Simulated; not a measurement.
Process, species as SMILES: S=C=S -> S=C=S as doublet, charge -1 (an electron is taken up)

Wanted: adiabatic electron affinity (0 K, with zero-point energies), in eV. Positive where the reaction releases energy. Set-up: no spin-orbit coupling; non-relativistic; dispersion terms only where a functional's name holds one; UHF or UKS for open shells. First-principles rows: single points at B3LYP-D3(BJ) geometries, with unscaled harmonic terms from B3LYP/6-31G* at its own minima. Anions need diffuse functions, which STO-3G, LANL2DZ, def2-SVP, cc-pVDZ and Pople sets without + lack. The spin state of an ion or metal species was assumed, not searched.

| species | coefficient | E at HF/STO-3G, Eh | E at wB97X-V/def2-TZVPD, Eh | zero-point energy, kcal/mol |
|---|---|---|---|---|
| S=C=S | +1 | -823.72290 | -834.38627 | 4.35 |
| S=C=S as doublet, charge -1 | -1 | -823.53677 | -834.40427 | 3.08 |

 1 Eh = 27.2114 eV and 1 eV = 23.0605 kcal/mol.

Problem. Compute it at each level from the table.

Solution. 
- HF/STO-3G: the sum of coefficient times E is -0.18613 Eh, or -5.065 eV; the thermal terms add 0.055. Result: -5.01 eV.
- wB97X-V/def2-TZVPD: the sum of coefficient times E is 0.01800 Eh, or 0.490 eV; the thermal terms add 0.055. Result: 0.54 eV.
